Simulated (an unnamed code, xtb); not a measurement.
## Two structures of CF2S

Structure I is a singlet given by its coordinates and structure II is a triplet given by its coordinates. Both are isolated molecules in the gas phase, relaxed with B3LYP-D3(BJ)/def2-SVP.

I (Å):

| atom | x (Å) | y (Å) | z (Å) |
| --- | --- | --- | --- |
| C | 0.1565 | 1.2997 | 0.0292 |
| F | 0.3933 | 1.0217 | -1.2067 |
| F | -1.6274 | -0.7751 | 0.9903 |
| S | -0.7001 | 0.6493 | 1.1833 |

Close contacts (Å): C1–F2 1.29, C1–S4 1.58, F3–S4 1.71.

II (Å):

```yaml
atoms:
  - { symbol: C, position_ang: [0.1472, 0.4014, -0.0181] }
  - { symbol: F, position_ang: [0.0265, 0.1908, -1.3261] }
  - { symbol: F, position_ang: [1.0125, -0.4530, 0.5215] }
  - { symbol: S, position_ang: [-1.4176, 0.4739, 0.8423] }
```

Close contacts (Å): C1–F2 1.33, C1–F3 1.33, C1–S4 1.79.

**Question.** Estimate E(II) − E(I) at the level CCSD(T)/def2-TZVPP.

**Answer.** Calculated at CCSD(T)/def2-TZVPP: E(II) − E(I) = +7.5 kcal/mol, so structure I lies lower.

The same difference at several levels:

```json
{"level": "B3LYP-D3(BJ)/def2-SVP", "geometry": "B3LYP-D3(BJ)/def2-SVP", "E(II) − E(I) (kcal/mol)": "−2.6", "departure from the last row (kcal/mol)": "−10.1", "job, with rough time for the two": "optimisation, 50 s"}
{"level": "HF/def2-TZVPP", "geometry": "B3LYP-D3(BJ)/def2-SVP", "E(II) − E(I) (kcal/mol)": "−30.5", "departure from the last row (kcal/mol)": "−38.0", "job, with rough time for the two": "part of the CCSD(T) run"}
{"level": "MP2/def2-TZVPP", "geometry": "B3LYP-D3(BJ)/def2-SVP", "E(II) − E(I) (kcal/mol)": "+8.1", "departure from the last row (kcal/mol)": "+0.7", "job, with rough time for the two": "part of the CCSD(T) run"}
{"level": "CCSD(T)/def2-TZVPP", "geometry": "B3LYP-D3(BJ)/def2-SVP", "E(II) − E(I) (kcal/mol)": "+7.5", "departure from the last row (kcal/mol)": "", "job, with rough time for the two": "single point, 1.9 min"}
```

B3LYP-D3(BJ)/def2-SVP, HF/def2-TZVPP put the two in the other order. The largest departure from CCSD(T)/def2-TZVPP is that of HF/def2-TZVPP, 38.0 kcal/mol. At CCSD(T)/def2-TZVPP a singlet with the links of II lies below this triplet. Levels run at GFN2-xTB geometries aren't shown.

With harmonic frequencies from B3LYP-D3(BJ)/def2-SVP (ideal gas, rigid rotor, one conformer each, 298.15 K, 1 atm): on the last row, ΔE + ΔZPE = +7.9, ΔH = +7.8, ΔG = +7.5 kcal/mol.

The T1 diagnostic of structure I is large, so the coupled-cluster value is less sure. Open shells are spin-unrestricted. The correlated steps freeze 8 core orbitals. ΔG holds the spin degeneracy. Programs: unnamed code; the last row on 1 thread of Intel(R) Xeon(R) Platinum 8375C CPU @ 2.90GHz (Ice Lake) on a shared host.

Time and hardware: 10 timed runs behind this (inputs of 4 atoms), on one thread of Intel Xeon Platinum 8375C (Ice Lake). The machines were shared with other jobs. The unnamed code was a development build.
